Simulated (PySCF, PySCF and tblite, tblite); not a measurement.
# C₄H₈O₂: conformers and averaged spectra, part 4 of 4

PySCF and tblite. Atoms count from 0. The steps go on from the part before.

## 21. Shieldings, conformer 4: X3LYP/pcSseg-1 in acetone

Job settings and geometry (Å):

```
{"job": {"xc": "X3LYP", "basis": "pcSseg-1", "solvent": "acetone", "kind": "nmr", "pop": false}, "charge": 0, "multiplicity": 1}
C      1.939884     0.938927     0.155441
C      2.010465    -0.300545    -0.294785
O      1.019725    -1.236142    -0.374259
C     -0.230907    -0.906214     0.116339
O     -0.844348     0.058803    -0.695193
C     -2.163336     0.341046    -0.308620
H      2.818341     1.555952     0.167549
H      1.025739     1.388686     0.496271
H      2.930097    -0.734717    -0.661998
H     -0.813241    -1.842996     0.108046
H     -0.164774    -0.535787     1.160904
H     -2.795599    -0.552876    -0.371886
H     -2.203153     0.727792     0.717796
H     -2.529573     1.097599    -0.998427
```

The program printed:

```text
coarse grid: 11480 points
cycle   1  E = -307.3125408274  dE =  7.769e-01  |g| = 7.521e-01  |ddm| = 3.133e+00
cycle   2  E = -307.2204577631  dE =  9.208e-02  |g| = 1.047e+00  |ddm| = 1.150e+00
cycle   3  E = -307.4119573482  dE = -1.915e-01  |g| = 9.238e-02  |ddm| = 7.268e-01
cycle   4  E = -307.4133359947  dE = -1.379e-03  |g| = 3.653e-02  |ddm| = 7.424e-02
cycle   5  E = -307.4136270764  dE = -2.911e-04  |g| = 9.861e-03  |ddm| = 2.910e-02
cycle   6  E = -307.4136466518  dE = -1.958e-05  |g| = 4.325e-03  |ddm| = 9.365e-03
cycle   7  E = -307.4136508864  dE = -4.235e-06  |g| = 8.009e-04  |ddm| = 3.139e-03
final grid: 110224 points
cycle   8  E = -307.4818577427  dE = -3.723e-05  |g| = 6.902e-03  |ddm| = 1.898e-02
cycle   9  E = -307.4818516223  dE =  6.120e-06  |g| = 9.130e-03  |ddm| = 8.685e-03
cycle  10  E = -307.4818673395  dE = -1.572e-05  |g| = 1.108e-03  |ddm| = 5.058e-03
cycle  11  E = -307.4818675796  dE = -2.401e-07  |g| = 1.356e-04  |ddm| = 9.068e-04
cycle  12  E = -307.4818675814  dE = -1.862e-09  |g| = 9.809e-05  |ddm| = 1.382e-04
cycle  13  E = -307.4818675835  dE = -2.055e-09  |g| = 1.919e-05  |ddm| = 7.420e-05
cycle  14  E = -307.4818675836  dE = -7.094e-11  |g| = 5.366e-06  |ddm| = 1.512e-05
converged SCF energy = -307.4818675836

GIAO shielding tensors (ppm)
atom      isotropic    diamagn.    paramagn.     s11        s22        s33       span
  0 C       89.973     258.185    -168.212     -8.617    106.682    171.854    180.471
  1 C       22.243     248.775    -226.532    -88.075     54.865     99.941    188.016
  2 O      175.407     397.953    -222.546     92.980    141.821    291.421    198.441
  3 C       83.941     245.272    -161.332     54.779     78.099    118.944     64.165
  4 O      292.463     401.856    -109.393    237.795    292.059    347.536    109.740
  5 C      126.397     243.021    -116.623     95.372    103.050    180.770     85.398
  6 H       27.395      29.107      -1.712     25.733     26.609     29.842      4.108
  7 H       27.397      34.516      -7.119     24.319     26.607     31.266      6.947
  8 H       25.090      28.582      -3.492     21.860     26.119     27.291      5.431
  9 H       26.562      30.101      -3.539     22.335     26.782     30.569      8.234
 10 H       26.587      32.448      -5.861     24.208     26.403     29.150      4.941
 11 H       28.350      28.506      -0.156     24.510     26.085     34.453      9.943
 12 H       28.314      29.694      -1.380     24.368     26.396     34.180      9.812
 13 H       27.845      28.745      -0.900     24.137     25.514     33.885      9.748
```

Run time: 13 s. Hardware: 1 thread of Arm Neoverse V1, shared host.

Key values: HOMO -6.78 eV, LUMO 0.64 eV; dipole 2.40 D.

## 22. Single-point energy, conformer 4: B97-D/cc-pVDZ in acetone

Changed since step 21:

```diff
@@ -1,2 +1,2 @@
-{"job": {"xc": "X3LYP", "basis": "pcSseg-1", "solvent": "acetone", "kind": "nmr", "pop": false}, "charge": 0, "multiplicity": 1}
+{"job": {"xc": "B97-D", "basis": "cc-pVDZ", "solvent": "acetone", "kind": "sp"}, "charge": 0, "multiplicity": 1}
 C      1.939884     0.938927     0.155441
```

The program printed:

```text
coarse grid: 11480 points
cycle   1  E = -307.2938915124  dE =  7.040e-01  |g| = 8.127e-01  |ddm| = 7.101e+00
cycle   2  E = -307.0503040099  dE =  2.436e-01  |g| = 1.378e+00  |ddm| = 2.994e+00
cycle   3  E = -307.4217787749  dE = -3.715e-01  |g| = 1.475e-01  |ddm| = 1.846e+00
cycle   4  E = -307.4260544165  dE = -4.276e-03  |g| = 5.546e-02  |ddm| = 2.944e-01
cycle   5  E = -307.4266768039  dE = -6.224e-04  |g| = 2.399e-02  |ddm| = 1.095e-01
cycle   6  E = -307.4268218044  dE = -1.450e-04  |g| = 8.323e-03  |ddm| = 4.518e-02
cycle   7  E = -307.4268371504  dE = -1.535e-05  |g| = 2.365e-03  |ddm| = 1.187e-02
cycle   8  E = -307.4268382527  dE = -1.102e-06  |g| = 4.133e-04  |ddm| = 3.381e-03
final grid: 110224 points
cycle   9  E = -307.4423818014  dE = -6.474e-05  |g| = 2.115e-03  |ddm| = 6.121e-02
cycle  10  E = -307.4423804736  dE =  1.328e-06  |g| = 3.226e-03  |ddm| = 8.050e-03
cycle  11  E = -307.4423827297  dE = -2.256e-06  |g| = 8.811e-04  |ddm| = 5.164e-03
cycle  12  E = -307.4423828879  dE = -1.582e-07  |g| = 2.305e-04  |ddm| = 1.451e-03
cycle  13  E = -307.4423829011  dE = -1.326e-08  |g| = 6.703e-05  |ddm| = 4.352e-04
cycle  14  E = -307.4423829020  dE = -8.692e-10  |g| = 2.241e-05  |ddm| = 1.131e-04
converged SCF energy = -307.4423829020
```

It took 5.7 s on 1 thread of Arm Neoverse V1, shared host.

This run: HOMO -5.48 eV, LUMO 0.06 eV; dipole 2.02 D.

## 23. Averages: properties at X3LYP/pcSseg-1 in acetone

Job settings and geometry (Å):

```
{"job": {"study": "conf", "smiles": "C=COCOC", "search": {"seed": 5782, "n_embed": 150, "ff_keep": 22, "window": 4.0, "nmax": 10, "temps": [180, 273.15, 298.15, 600, 800], "t_ref": 298.15, "order": 0.001, "w0": 50.0}, "level": {"nmr": {"xc": "X3LYP", "basis": "pcSseg-1", "solvent": "acetone"}, "sp": {"xc": "B97-D", "basis": "cc-pVDZ", "solvent": "acetone"}, "change": "X3LYP/pcSseg-1; solvent acetone; energies B97-D/cc-pVDZ", "top": 4}, "kind": "conf"}, "charge": 0, "multiplicity": 1}
C      2.488839     0.592825    -0.545436
C      1.490178     0.066703     0.140230
O      0.551466    -0.737283    -0.446082
C     -0.517747    -1.113280     0.373759
O     -1.314960    -0.049232     0.778057
C     -2.014861     0.574174    -0.280488
H      3.220883     1.209822    -0.061275
H      2.598959     0.412033    -1.599083
H      1.350419     0.242992     1.200796
H     -1.088427    -1.842957    -0.221733
H     -0.161424    -1.580926     1.303069
H     -2.693246    -0.136241    -0.766023
H     -2.586101     1.383282     0.167950
H     -1.324656     0.977616    -1.027031
```

The program printed:

```text
conformer  sym    E(xTB)   E(DFT)   G(298.15 K)  weight  dipole/D
    1     C1      0.000    0.000    0.271   0.3617    1.024
    2     C1      1.168    0.403    0.000   0.5712    1.154
    3     C1      2.420    1.288    1.307   0.0629    1.260
    4     C1      3.580    3.015    2.919   0.0041    2.018

mean shielding (ppm) by class
class atoms           180 K   273.15 K   298.15 K      600 K      800 K
  0 C  0             88.827     88.941     88.979     89.355     89.497
  1 C  1               21.5     21.527      21.54     21.697     21.763
  2 O  2            178.739    178.785    178.782    178.625    178.515
  3 C  3             83.026     82.869     82.844     82.748     82.751
  4 O  4            273.725    273.996    274.109    275.548    276.282
  5 C  5            124.541    124.476    124.461    124.379    124.379
  6 H  6             27.382     27.387     27.389     27.404      27.41
  7 H  7             27.163      27.18     27.185     27.234     27.253
  8 H  8             25.016     25.016     25.017     25.022     25.025
  9 H  9,10          26.543     26.555     26.557     26.565     26.566
 10 H  11,12,13      28.123      28.12     28.119     28.111      28.11
```

Wall time 75 s (1 thread of Arm Neoverse V1, shared host). This counts the runs that the step sums up.

Against the first level, at 298 K (shieldings, ppm; largest changes first):

```csv
atoms,mPW1PW91/pcSseg-1 in dichloromethane,X3LYP/pcSseg-1 in acetone,change
O4,280.2,274.1,-6.1
C3,88.7,82.8,-5.9
O2,184.5,178.8,-5.7
C1,26.8,21.5,-5.3
C5,129.2,124.5,-4.8
C0,92.2,89.0,-3.2
H6,27.24,27.39,+0.15
H7,27.06,27.18,+0.12
H8,24.96,25.02,+0.05
"H9, H10",26.57,26.56,-0.01
```

Weights: from B3LYP/def2-SVP in dichloromethane energies 1: 37 %, 2: 56 %, 3: 6 %, 4: 1 %, 5: 1 %; from B97-D/cc-pVDZ in acetone energies 1: 36 %, 2: 57 %, 3: 6 %, 4: 0 % (with a dispersion term where the level has one and the same thermal terms, so they don't follow from the SCF energies alone). Times: 100 s and 75 s.

## 24. Summary of results

What follows sums up all 4 parts.

| quantity | value |
| --- | --- |
| conformers | 5; the first in weight is no. 2 (C1), 56 % at 298 K |
| root-mean-square dipole | 1.06 D |
| averaged 13C shifts (mPW1PW91/pcSseg-1 in dichloromethane) | 160.0, 98.1, 94.7, 57.6 ppm |
| averaged 1H shifts (mPW1PW91/pcSseg-1 in dichloromethane) | 6.78, 5.18, 4.68, 4.50, 3.62 ppm |

**Reading.** At 298 K conformer 2 holds 56 % of the ensemble (53 % at 180 K, 46 % at 800 K). It is not the lowest in DFT energy (no. 1 is): thermal terms favour it. Among conformers over 5 %, H7 differs by 0.75 ppm, while the average moves by 0.08 ppm from 180 to 800 K. Going from mPW1PW91/pcSseg-1 in dichloromethane to X3LYP/pcSseg-1 in acetone moves O4 most, by 6.1 ppm of raw shielding; the energies behind both averages, dispersion terms included where typed, rank the same conformer first.
